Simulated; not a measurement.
Input for the program: R-RI-MP2/aug-cc-pVTZ on NH3 (SMILES N) with ghost functions, monomers drawn apart or pushed together. Files ending in .json are basis or fitting sets from the Basis Set Exchange.

Input:
```yaml
crystal:
  periodic: [false, false, false]
  atoms:
    - {symbol: N, position_ang: [-0.08577384, -0.02006318, -0.20176245]}
    - {symbol: H, position_ang: [-0.22693155, 0.47508304, -1.07475436]}
    - {symbol: H, position_ang: [0.39150816, 0.61087367, 0.43176424]}
    - {symbol: H, position_ang: [0.54494491, -0.79115092, -0.38903838]}
basis:
  gaussian:
    orbitals: aug-cc-pVTZ
    fitting: {mean_field: def2-universal-JKFIT, correlation: aug-cc-pVTZ-RIFIT.json}
    ghost_atoms:
      - {symbol: C, position_ang: [-0.60591194, -0.61603375, 3.79513320]}
      - {symbol: C, position_ang: [0.46140311, 0.47504002, 3.78665314]}
      - {symbol: H, position_ang: [-0.94358051, -0.83798105, 2.78197213]}
      - {symbol: H, position_ang: [-1.47642689, -0.30965525, 4.37878673]}
      - {symbol: H, position_ang: [-0.22317057, -1.53912847, 4.23574219]}
      - {symbol: H, position_ang: [1.34020581, 0.16680488, 3.21493150]}
      - {symbol: H, position_ang: [0.79981813, 0.71649512, 4.79639752]}
      - {symbol: H, position_ang: [0.08031174, 1.39661538, 3.34068995]}
magnetization: {spin_polarized: false}
correlation: {method: mp2, electrons: outside_noble_gas}
scf: {lower_state_search: off}
```

The head of its log:

```
WARN dft: RAYON_NUM_THREADS=1 ignored (pool sized by the plan → 1); use --threads N
Functional definition: HF
these checks for a lower state are left out or cut short: stability, starts, cluster_reference, orbital_swaps, neighbouring_geometries, increment
integrals: 0.36 GiB planned
389 factors; integrals over basis functions are off by at most 9.4e-1 eV
mean field: 0.60 GiB planned
mean field evaluation 1: about -1527.8293 eV, gradient 3.2e1 eV
mean field evaluation 2: about -1529.2386 eV, gradient 1.8e1 eV
mean field evaluation 4: about -1529.8311 eV, gradient 2.7e-1 eV
mean field evaluation 8: about -1529.8316 eV, gradient 5.3e-7 eV
mean field -1529.83163877 eV, -56.2202757678 hartree, gradient 5.3e-7 eV, S^2 0.000000; 0 other end points of the search recorded, 0 dependent functions left out
1 core orbitals not correlated
732 factors; their error is unknown
reference -1529.83163877 eV, -56.2202757678 hartree; 4, 4 occupied and 340, 340 virtual orbitals, 732 factors
```

Predict the final total energy.

-56.4606 hartree.
